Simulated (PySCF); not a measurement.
**CHP (SMILES C#P): M06-2X/STO-6G**

Aim: the energy change on altering one bond length of CHP at M06-2X/STO-6G, from 2 runs. The job is set up through a Python script.

The calculation is run with PySCF 2.14.0.

12 further runs of the same task are left out: 1 that didn't finish, 11 set aside as unsound or not needed.

## Step 1: The molecule

CHP has 3 atoms, charge 0, and is taken as a singlet. SMILES: `C#P`. The shape is that of a GFN2-xTB optimisation.

Bond lengths: C1–P2 1.547 Å, C1–H3 1.056 Å. Angles: P2–C1–H3 179.7°.

## Step 2: A single-point energy at M06-2X/STO-6G

Input file job.py:

```python
from pyscf import gto, dft

system = gto.M(
    atom='C -0.137100 0.059840 -0.066440; P 1.149220 -0.512680 0.574210; H -1.012120 0.452840 -0.507770',
    verbose=3,
    basis='sto-6g',
    max_memory=1860,
    spin=0,
)

mf = dft.RKS(system)
mf.xc = 'm06-2x'
mf.conv_tol = 1e-10
mf.grids.level = 5
mf.kernel()
if not mf.converged:
    mf = mf.newton().run(mf.mo_coeff, mf.mo_occ)

energy = mf.e_tot
print('E = %.10f Eh' % energy)
```

On the command line:

```
$ OMP_NUM_THREADS=1 python job.py
```

Standard output:

```text
converged SCF energy = -378.600570028408
E = -378.6005700284 Eh
```

It took 2.7 s on 1 thread of Arm Neoverse V1, shared host; peak memory 0.17 GiB.

## Step 3: The distorted shape, same level

Input file run.py:

```python
from pyscf import gto, dft

molecule = gto.M(
    atom=[
    ('C', (0.037941, -0.018777, 0.021845)),
    ('P', (1.324261, -0.591297, 0.662495)),
    ('H', (-1.012120, 0.452840, -0.507770)),
],
    max_memory=1860,
    charge=0,
    basis='sto-6g',
    verbose=3,
)

ks = dft.RKS(molecule)
ks.xc = 'm06-2x'
ks.conv_tol = 1e-10
ks.grids.level = 5
ks.kernel()
if not ks.converged:
    ks = ks.newton().run(ks.mo_coeff, ks.mo_occ)

e_final = ks.e_tot
print('E(%s) = %.9f' % ('M06-2X', e_final))
```

On the command line:

```
$ OMP_NUM_THREADS=1 python run.py
```

Standard output:

```text
converged SCF energy = -378.580158128869
E(M06-2X) = -378.580158129
```

Wall time 2.6 s (1 thread of Arm Neoverse V1, shared host); peak memory 0.17 GiB.

## Step 4: Summary of results

Level: M06-2X/STO-6G.

| quantity | value |
| --- | --- |
| first shape: total energy | -378.60057 Eh |
| first shape: dipole moment | 0.06 D |
| first shape: HOMO energy | -6.02 eV |
| first shape: LUMO energy | 4.49 eV |
| first shape: HOMO–LUMO gap | 10.51 eV |
| distorted shape: total energy | -378.58016 Eh |
| distorted shape: dipole moment | 0.12 D |
| distorted shape: HOMO energy | -5.93 eV |
| distorted shape: LUMO energy | 4.63 eV |
| distorted shape: HOMO–LUMO gap | 10.55 eV |
| energy change with the C1–H3 bond stretched from 1.056 to 1.267 Å | 0.555 eV |

In words: With the C1–H3 bond stretched from 1.056 to 1.267 Å the energy rises by 0.56 eV (53.6 kJ/mol). The first shape isn't relaxed at this level, so the change isn't measured from a minimum. The minimal basis adds a large error of its own. Mulliken charges (first shape) run from -0.38 on C1 to +0.30 on P2. Mulliken charges (distorted shape) run from -0.35 on C1 to +0.28 on P2; they depend strongly on the basis.
